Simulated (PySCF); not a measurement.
Rock-salt KI was calculated with MP2 (PySCF, GTH pseudopotentials, Gaussian basis).

The cell has the measured lattice parameters. Conventional cell: a = 7.0655 Å, b = 7.0655 Å, c = 7.0655 Å, α = 90.00°, β = 90.00°, γ = 90.00°.

The correlation energy at a fixed k mesh 2×2×2:

```tsv
basis	value (eV/atom)
DZ	-2.1498
TZ	-4.0541
QZ	-5.1133
```

### Question
Taking the value to converge with the cardinal number X as X^(−3), extrapolate from the last two rows.

### Answer
With y = y∞ + c/w and weights w = 27 and 64 for the last two rows, y∞ = (w2 y2 − w1 y1)/(w2 − w1) = (64 × -5.1133 − 27 × -4.0541)/37 = -5.8862 eV/atom, which lies 0.7729 beyond the last row. Successive pairs of rows give -4.8559, -5.8862. The QZ row already lies below the limit from the first pair, so these rows don't yet follow the X^(−3) law. The extrapolated value is a rough estimate, unsure well before its last digits.

The other settings are not extrapolated, so this is the limit in one setting alone.
